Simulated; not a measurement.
`N=C(O)F` and `C=CC(=N)F` differ in one atom or group.

PBE0-D4/def2-TZVP geometries, multiplicity 1. Each molecule was computed in one conformer, which needn't be the lowest.

```tsv
property	`N=C(O)F`
HOMO–LUMO gap (ωB97M-V/def2-TZVPP) / eV	13.21
HOMO–LUMO gap (B3LYP/def2-TZVPP) / eV	8.74
HOMO energy (PBE0/def2-TZVPP) / eV	-8.56
zero-point energy (PBE0-D4/def2-TZVP) / kJ/mol	102.7
size of the dipole moment (B3LYP/def2-TZVPP) / D	0.55
ideal-gas entropy at 298 K and 1 bar (rigid rotor, harmonic PBE0-D4/def2-TZVP) / J/(mol·K)	269
```

What does the change do to each property? (An estimate is asked.)

Computed: 
```csv
property,`C=CC(=N)F`,shift
HOMO–LUMO gap (ωB97M-V/def2-TZVPP) / eV,10.96,-2.25
HOMO–LUMO gap (B3LYP/def2-TZVPP) / eV,6.17,-2.57
HOMO energy (PBE0/def2-TZVPP) / eV,-8.10,0.46
zero-point energy (PBE0-D4/def2-TZVP) / kJ/mol,176.1,73.4
size of the dipole moment (B3LYP/def2-TZVPP) / D,1.36,0.81
"ideal-gas entropy at 298 K and 1 bar (rigid rotor, harmonic PBE0-D4/def2-TZVP) / J/(mol·K)",297,28
```

With PBE0 the HOMO rises by 0.46 eV and the LUMO falls by 2.32 eV, so the gap narrows by about 2.78 eV. PBE moves the HOMO by 0.11 eV and ωB97M-V by 0.63 eV. The zero-point energy changes by 73.4 kJ/mol with +9 modes. Dipoles are sizes alone; their direction can turn.

B3LYP here is the variant with VWN-RPA as its local correlation; programs differ in this.

Positive LUMOs are unbound, so they and the gaps depend on the basis.

Wall-clock times of runs on species here (6 to 9 atoms): PBE0-D4/def2-TZVPP single point (2 runs), 1.2 to 3.5 s each; B97M-V/def2-TZVPP single point (2 runs), 4.3 to 8.5 s each; PBE0-D4/def2-TZVP relaxation (2 runs), 15 to 25 s each; PBE0-D4/def2-TZVP vibrational analysis (2 runs), 36 s to 2 min each. They ran on 2 threads of AMD EPYC 7R32 or Arm Neoverse V2. The hosts were shared with other jobs. The program was a development build.
